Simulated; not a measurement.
Geometry (Å), basis def2-TZVPD:
```xyz
13

O      0.06504    -0.68601     0.05727
C     -0.03288     0.83440     0.03073
C      1.42147    -1.28712    -0.01534
C     -1.48369     1.21030     0.00175
H      0.47729     1.12131     0.94602
H      0.52928     1.15356    -0.84533
H      1.27766    -2.36045     0.05765
H      1.89028    -0.99298    -0.95100
H      1.95496    -0.90470     0.84810
H     -1.97705     0.87309    -0.91221
H     -2.01557     0.83307     0.87432
H     -1.54412     2.30046     0.01467
H     -0.54245    -1.08070    -0.59327
```

Output of a run of the program:

```
WARN dft: RAYON_NUM_THREADS=4 ignored (pool sized by the plan → 4); use --threads N
Functional definition: B2GP-PLYP
integrals: 0.50 GiB planned
1647 factors; integrals over basis functions are off by at most 8.5e-4 eV
mean field: 1.36 GiB planned
mean field evaluation 1: about -5277.9732 eV, gradient 5.8e1 eV
mean field evaluation 2: about -5278.0103 eV, gradient 5.8e1 eV
mean field evaluation 4: about -5284.9420 eV, gradient 6.5e0 eV
mean field evaluation 8: about -5285.0165 eV, gradient 2.4e-1 eV
mean field evaluation 16: about -5285.0167 eV, gradient 7.4e-5 eV
mean field -5285.01667512 eV, -194.2207804977 hartree, gradient 2.9e-6 eV, S^2 0.000000; 0 other end points of the search recorded, 0 dependent functions left out
4 core orbitals not correlated
reference -5285.01679344 eV, -194.2207848458 hartree; 13, 13 occupied and 215, 215 virtual orbitals, 1647 factors
second order -23.08549442 eV of doubles, -0.00000000 eV of singles
Total energy: -5293.32757143 eV, -194.5262003038 hartree
```

Write an input that produces this run.

This is not unique; one that fits is 
Input:
```yaml
crystal:
  periodic: [false, false, false]
  atoms:
    - {symbol: O, position_ang: [0.06503772, -0.68601455, 0.05727429]}
    - {symbol: C, position_ang: [-0.03288225, 0.83440006, 0.03073175]}
    - {symbol: C, position_ang: [1.42147281, -1.28712423, -0.01533926]}
    - {symbol: C, position_ang: [-1.48368758, 1.21030101, 0.00174931]}
    - {symbol: H, position_ang: [0.47728944, 1.12131012, 0.94601548]}
    - {symbol: H, position_ang: [0.52928146, 1.15356487, -0.84533226]}
    - {symbol: H, position_ang: [1.27766083, -2.36044626, 0.05765461]}
    - {symbol: H, position_ang: [1.89028205, -0.99298470, -0.95099819]}
    - {symbol: H, position_ang: [1.95495536, -0.90470467, 0.84810251]}
    - {symbol: H, position_ang: [-1.97704985, 0.87309367, -0.91220944]}
    - {symbol: H, position_ang: [-2.01557038, 0.83306845, 0.87432017]}
    - {symbol: H, position_ang: [-1.54411666, 2.30045640, 0.01467203]}
    - {symbol: H, position_ang: [-0.54245191, -1.08070251, -0.59326989]}
basis:
  gaussian:
    orbitals: def2-TZVPD
hamiltonian:
  xc: {name: B2GP-PLYP}
total_charge: 1
magnetization: {spin_polarized: false}
correlation: {electrons: outside_noble_gas}
```
